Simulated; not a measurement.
Born–Oppenheimer molecular dynamics of CO + H2S (5 atoms, charge 0, multiplicity 1). It starts from a relaxed structure.

Level of theory: RKS PBE-D4/cc-pVDZ.

| Item | Value |
| --- | --- |
| ensemble | NVT, Nosé–Hoover chain |
| time step | 1 fs |
| steps asked | 166 |
| set temperature | 300 K |
| thermostat | time constant 3 fs, chain length 1 |
| seed | 984926 |

First frame:

```xyz
5
Properties=species:S:1:pos:R:3
S 0.534 0.181 -1.967
H -0.742 -0.243 -2.207
H 0.344 0.118 -0.614
C -0.006 -0.006 1.825
O -0.130 -0.051 2.962
```

What does the run give?

All steps were run.

```json
{
  "steps done": "166",
  "time covered": "166 fs",
  "mean temperature over the second half": "298 K",
  "spread of the potential energy over the second half": "3.5 meV per atom",
  "mean potential energy of the second half above the start": "24.6 meV per atom"
}
```

The conserved energy stayed within 0.59 meV per atom of its start (net change 0.5 meV per atom), so the integration is sound. A run of 0.17 ps of so small a system gives no equilibrium averages.

What happens to the structure?

The same pairs are bonded in the first frame and the last. Pairs count as bonded within 1.25 times the sum of covalent radii (0.12 Å more for H–H). This is one draw of velocities; another would differ in detail.

How do temperature and energy run in time?


| time (fs) | T (K) | potential energy less start (eV) | conserved less start (meV/atom) |
| --- | --- | --- | --- |
| 0 | 300 | 0.000 | 0.00 |
| 9 | 330 | 0.037 | 0.29 |
| 18 | 283 | 0.054 | 0.27 |
| 27 | 205 | 0.085 | 0.37 |
| 36 | 308 | 0.090 | 0.33 |
| 45 | 351 | 0.074 | 0.15 |
| 54 | 334 | 0.091 | 0.25 |
| 63 | 351 | 0.087 | 0.11 |
| 72 | 233 | 0.135 | 0.55 |
| 81 | 229 | 0.121 | 0.35 |
| 90 | 269 | 0.132 | 0.49 |
| 99 | 370 | 0.093 | 0.10 |
| 108 | 362 | 0.104 | 0.18 |
| 117 | 304 | 0.119 | 0.33 |
| 126 | 279 | 0.136 | 0.39 |
| 135 | 179 | 0.151 | 0.53 |
| 144 | 347 | 0.119 | 0.22 |
| 153 | 335 | 0.127 | 0.37 |
| 162 | 321 | 0.099 | 0.07 |

The run took 71 s on 1 thread of AMD EPYC 7B13 (Zen 3), on a shared host, peak memory 0.1 GiB.
